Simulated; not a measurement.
Input for the program: R-CCSD(T)/aug-cc-pVDZ on C2H2 (SMILES C#C) with ghost functions, monomers drawn apart or pushed together.

Input:
```yaml
crystal:
  periodic: [false, false, false]
  atoms:
    - {symbol: C, position_ang: [-0.25987322, -0.20793215, 0.02192014]}
    - {symbol: C, position_ang: [0.69974007, 0.47245977, 0.24396862]}
    - {symbol: H, position_ang: [-1.11269020, -0.81227729, -0.17069917]}
    - {symbol: H, position_ang: [1.55059424, 1.07552747, 0.44889825]}
basis:
  gaussian:
    orbitals: aug-cc-pVDZ
    ghost_atoms:
      - {symbol: O, position_ang: [-1.29848355, -0.88449089, 3.59305857]}
      - {symbol: C, position_ang: [-0.36866266, -0.22242693, 3.79694735]}
      - {symbol: O, position_ang: [0.55833782, 0.43792561, 4.01865097]}
magnetization: {spin_polarized: false}
correlation: {method: ccsd_t, electrons: outside_noble_gas}
scf: {lower_state_search: off}
```

The log:

```
WARN dft: RAYON_NUM_THREADS=1 ignored (pool sized by the plan → 1); use --threads N
Functional definition: HF
these checks for a lower state are left out or cut short: stability, starts, cluster_reference, orbital_swaps, neighbouring_geometries, increment
integrals: 0.25 GiB planned
1037 factors; integrals over basis functions are off by at most 9.7e-4 eV
mean field: 0.23 GiB planned
mean field evaluation 1: about -2089.0878 eV, gradient 2.3e1 eV
mean field evaluation 2: about -2089.0880 eV, gradient 2.3e1 eV
mean field evaluation 4: about -2090.6067 eV, gradient 1.6e0 eV
mean field evaluation 8: about -2090.6166 eV, gradient 3.6e-5 eV
mean field -2090.61661952 eV, -76.8287436966 hartree, gradient 1.7e-6 eV, S^2 0.000000; 0 other end points of the search recorded, 0 dependent functions left out
2 core orbitals not correlated
reference -2090.61661952 eV, -76.8287436966 hartree; 5, 5 occupied and 126, 126 virtual orbitals, 1037 factors
second order -7.13309561 eV of doubles, -0.00000000 eV of singles
coupled cluster: 0.71 GiB planned
cycle   1  -7.28230515 eV  change   -1.5e-1 eV  update   6.5e-2
cycle   2  -7.51359346 eV  change   -2.3e-1 eV  update   2.2e-2
cycle   3  -7.56838723 eV  change   -5.5e-2 eV  update   1.0e-2
cycle   4  -7.57406517 eV  change   -5.7e-3 eV  update   3.1e-3
cycle   5  -7.57526240 eV  change   -1.2e-3 eV  update   7.6e-4
cycle   6  -7.57536634 eV  change   -1.0e-4 eV  update   2.0e-4
cycle   7  -7.57542047 eV  change   -5.4e-5 eV  update   5.4e-5
cycle   8  -7.57544926 eV  change   -2.9e-5 eV  update   1.8e-5
cycle   9  -7.57544751 eV  change    1.7e-6 eV  update   5.0e-6
perturbative correction -0.33032049 eV, -0.0121390543 hartree
Total energy: -2098.52238753 eV, -77.1192753121 hartree
Checks for a lower state left out: stability, starts, cluster_reference, orbital_swaps, neighbouring_geometries, increment
```

The run converged.

Cost: very roughly 6 core-seconds.
